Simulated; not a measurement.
Abstraction of F: AlHF2 + C3H5F2 → AlHF + C3H5F3

Species: AlHF2 `[F][AlH][F]`, singlet; C3H5F2 `C[C](F)CF`, doublet; AlHF `[F][AlH]`, doublet; C3H5F3 (1,2,2-trifluoropropane) `CC(F)(F)CF`, singlet. A radical takes F: the energy is the difference in strength between the Al–F bond broken and the C–F bond made.

Shapes, held fixed at every level: PBE0-D4/def2-TZVP. Flexible molecules stand in one conformer, not always the lowest. Programs: an electronic-structure code. The zero-point and thermal change to 298 K, harmonic and unscaled (PBE0-D4/def2-TZVP), is +2.2 kJ/mol.

Problem. Estimate ΔH(298 K) of this reaction.

Solution. The highest level, CCSD(T)/CBS estimate, gives ΔH(298 K) = +164.5 kJ/mol; the levels span +128.8 to +168.0. The column of differences is taken from that level and isn't an error. No measured value is set beside it here. Open shells run unrestricted. The CBS estimate extrapolates MP2 from def2-TZVPP and def2-QZVPP and adds CCSD(T) − MP2 in the triple-zeta set, cores frozen. Core time is wall time times threads, on shared x86 and Arm servers, and rough.

```
               level                   kind  ΔH(298 K) (kJ/mol)  less CCSD(T)/CBS estimate core time (sum over the molecules)
      MP2/def2-TZVPP    perturbation theory              +156.9                       -7.6                                  –
       HF/def2-TZVPP           Hartree–Fock              +168.0                       +3.5                                  –
    SPW92/def2-TZVPP                    LDA              +128.8                      -35.7                               13 s
 B3LYP-D4/def2-TZVPP          global hybrid              +167.0                       +2.5                               41 s
  PBE0-D4/def2-TZVPP          global hybrid              +151.7                      -12.8                               28 s
   B2PLYP/def2-TZVPP          double hybrid              +168.0                       +3.5                               48 s
  CCSD(T)/def2-TZVPP  coupled cluster or CI              +158.3                       -6.2                             53 min
CCSD(T)/CBS estimate  coupled cluster or CI              +164.5                        0.0                             56 min
```

Cost: 24 of the runs behind this (inputs of 3 to 11 atoms) took 0.3 s to 9.5 min of wall time each (median 3.6 s), on 2 to 4 threads of Arm Neoverse V2 (where recorded). Of these: PBE0-D4/def2-TZVPP single point (4 runs), 0.75 to 3.7 s each; B3LYP-D4/def2-TZVPP single point (4 runs), 0.65 to 5.5 s each; PBE0-D4/def2-TZVP vibrational analysis (4 runs), 4.2 s to 2.3 min each; CCSD(T)/def2-TZVPP single point (4 runs), 1.6 s to 9.5 min each. The times give a sense of scale, and aren't a controlled comparison. Some hosts were shared, so the times are rough. The program was a development build.
